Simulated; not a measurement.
The pair A = C2H4 (SMILES C=C) (first 6 atoms), B = C2H2 (SMILES C#C); geometry from B3LYP-D3(BJ)/def2-TZVP.
(charge 0, multiplicity 1):
```xyz
10

C     -0.717    -0.188    -0.118
C      0.604    -0.087    -0.162
H     -1.357     0.685    -0.164
H     -1.213    -1.148    -0.036
H      1.243    -0.960    -0.117
H      1.099     0.873    -0.245
C      0.064     0.157     3.616
C      0.107     0.255     4.808
H      0.027     0.069     2.555
H      0.145     0.343     5.867
```

Correlated levels freeze the cores. MP2 and its Hartree–Fock in aug-cc-pVTZ are density fitted.

Run with an electronic-structure code (Gaussian orbitals).

The counterpoise-corrected interaction energy is E(AB) − E(A in the pair's basis) − E(B in the pair's basis). Total energies (hartree):

```json
[
 {"level": "HF/aug-cc-pVDZ", "AB": "-154.8733921", "A in the pair's basis": "-78.0440308", "B in the pair's basis": "-76.8289268"},
 {"level": "MP2/aug-cc-pVDZ", "AB": "-155.4226987", "A in the pair's basis": "-78.3292718", "B in the pair's basis": "-77.0913057"},
 {"level": "HF/aug-cc-pVTZ", "AB": "-154.9160229", "A in the pair's basis": "-78.0649233", "B in the pair's basis": "-76.8506295"},
 {"level": "MP2/aug-cc-pVTZ", "AB": "-155.5710561", "A in the pair's basis": "-78.4047253", "B in the pair's basis": "-77.1638676"},
 {"level": "CCSD(T)/aug-cc-pVDZ", "AB": "-155.4911084", "A in the pair's basis": "-78.3695605", "B in the pair's basis": "-77.1196974"}
]
```

### Question
Work out the counterpoise-corrected interaction energy at the basis-set limit: extrapolate the MP2 correlation part as X⁻³, take Hartree–Fock from the larger set, and add the CCSD(T) − MP2 difference of aug-cc-pVDZ.

### Answer

1. Differences (1 hartree = 627.509 kcal/mol): HF/aug-cc-pVDZ -0.273; MP2/aug-cc-pVDZ -1.331; HF/aug-cc-pVTZ -0.295; MP2/aug-cc-pVTZ -1.546; CCSD(T)/aug-cc-pVDZ -1.161.
2. Correlation parts, MP2 less HF: -1.058 in aug-cc-pVDZ (X = 2), -1.251 in aug-cc-pVTZ (X = 3).
3. Limit (3³·(-1.251) − 2³·(-1.058))/(3³ − 2³) = -1.332; with HF/aug-cc-pVTZ it gives -1.627.
4. CCSD(T) less MP2 in aug-cc-pVDZ: 0.170.
Result: -1.46 kcal/mol, against -1.33 at MP2/aug-cc-pVDZ. It is an estimate of this method's limit, not of the exact value.

The program is a code for electronic structure.
